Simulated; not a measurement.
in.yaml

```yaml
crystal:
  periodic: [false, false, false]
  atoms:
    - {symbol: P, position_ang: [0.000000, 0.000000, -3.581537]}
    - {symbol: Mg, position_ang: [0.000000, 0.000000, -1.119232]}
    - {symbol: H, position_ang: [0.000000, 0.000000, 4.700768]}
basis:
  gaussian: {orbitals: 6-31G}
magnetization: {spin_polarized: true, initial_magnetization: 2}
correlation: {method: ccsdtq, electrons: outside_noble_gas}
```

```sh
$ dft run in.yaml --threads 1 --pin off --events-out ev --progress --plain --max-ram 2393MiB
```

The program prints:

```
533 factors; integrals over basis functions are off by at most 1.6e-7 eV
mean field evaluation 1: about -14708.1397 eV, gradient 9.1e0 eV
mean field evaluation 2: about -14708.1483 eV, gradient 9.1e0 eV
mean field evaluation 4: about -14708.7839 eV, gradient 7.2e0 eV
mean field evaluation 8: about -14711.4520 eV, gradient 5.1e0 eV
mean field evaluation 16: about -14715.2802 eV, gradient 4.0e-1 eV
mean field evaluation 32: about -14715.2824 eV, gradient 1.3e-3 eV
mean field evaluation 64: about -14715.1561 eV, gradient 2.4e0 eV
mean field evaluation 96: about -14714.5260 eV, gradient 2.6e-6 eV
mean field evaluation 128: about -14712.4984 eV, gradient 7.5e0 eV
mean field evaluation 160: about -14713.7481 eV, gradient 1.6e0 eV
...
mean field -14715.28242614 eV, -540.7766547840 hartree, gradient 1.3e-6 eV, S^2 3.029146; 24 other end points of the search recorded, 0 dependent functions left out
determinant -14715.28242614 eV, -540.7766547840 hartree, with singles and doubles -14716.53399996 eV, -540.8226492737 hartree
determinant -14715.05191150 eV, -540.7681835272 hartree, with singles and doubles -14716.23057144 eV, -540.8114984812 hartree
determinant -14714.52600392 eV, -540.7488567802 hartree, with singles and doubles -14716.01261228 eV, -540.8034886297 hartree
determinant -14714.39671641 eV, -540.7441055519 hartree, with singles and doubles -14715.93385865 eV, -540.8005944873 hartree
determinant -14713.92135041 eV, -540.7266361735 hartree, with singles and doubles -14715.86550383 eV, -540.7980824938 hartree
determinant -14713.85661032 eV, -540.7242570190 hartree, with singles and doubles -14714.99516564 eV, -540.7660981551 hartree
determinant -14713.66802780 eV, -540.7173267393 hartree, with singles and doubles -14715.98427260 eV, -540.8024471655 hartree
determinant -14713.38538819 eV, -540.7069399253 hartree, with singles and doubles -14714.99018999 eV, -540.7659153034 hartree
determinant -14713.22630876 eV, -540.7010938640 hartree, with singles and doubles -14714.53364223 eV, -540.7491374829 hartree
determinant -14712.42069876 eV, -540.6714882425 hartree, with singles and doubles -14713.81450495 eV, -540.7227096752 hartree
determinant -14712.14731477 eV, -540.6614415661 hartree, with singles and doubles -14713.91403406 eV, -540.7263673027 hartree
determinant -14712.01293541 eV, -540.6565032159 hartree, with singles and doubles -14713.16360632 eV, -540.6987895919 hartree
determinant -14715.28242614 eV, -540.7766547840 hartree, with singles and doubles -14716.53416504 eV, -540.8226553402 hartree
determinant -14715.05191150 eV, -540.7681835272 hartree, with singles and doubles -14716.27530119 eV, -540.8131422691 hartree
determinant -14714.52600392 eV, -540.7488567802 hartree, with singles and doubles -14716.21552078 eV, -540.8109453794 hartree
determinant -14713.66802780 eV, -540.7173267393 hartree, with singles and doubles -14715.98854491 eV, -540.8026041702 hartree
determinant -14711.19161230 eV, -540.6263201482 hartree, with singles and doubles -14715.25504464 eV, -540.7756485323 hartree
10 core orbitals not correlated: weight in the atoms' cores, before any rotation towards them, 1.000 or more for the frozen orbitals, at most 0.000 for the correlated occupied ones
reference -14715.28242614 eV, -540.7766547840 hartree; 5, 3 occupied and 13, 15 virtual orbitals, 533 factors
second order -0.85902684 eV of doubles, -0.00000000 eV of singles
...
cycle  41  -1.29594551 eV  change   -8.7e-7 eV  update   2.7e-6
cycle  42  -1.29594546 eV  change    4.2e-8 eV  update   1.9e-6
cycle  43  -1.29594575 eV  change   -2.8e-7 eV  update   1.3e-6
cycle  44  -1.29594627 eV  change   -5.2e-7 eV  update   8.6e-7
cycle  45  -1.29594664 eV  change   -3.8e-7 eV  update   7.4e-7
cycle  46  -1.29594707 eV  change   -4.2e-7 eV  update   5.2e-7
cycle  47  -1.29594724 eV  change   -1.7e-7 eV  update   3.8e-7
cycle  48  -1.29594754 eV  change   -3.0e-7 eV  update   3.1e-7
cycle  49  -1.29594783 eV  change   -2.9e-7 eV  update   1.8e-7
cycle  50  -1.29594810 eV  change   -2.7e-7 eV  update   1.3e-7
Total energy: -14716.57837424 eV, -540.8242799982 hartree
```

The determinant's ⟨S²⟩ is 3.03 against 2.00 for a pure state.

For the same geometry and basis full CI lies 1.7 meV higher. By full CI's occupations no single determinant describes the state well.

Ran on 1 thread of Intel Xeon, shared host: 80 s wall, 0.23 GiB peak host memory.
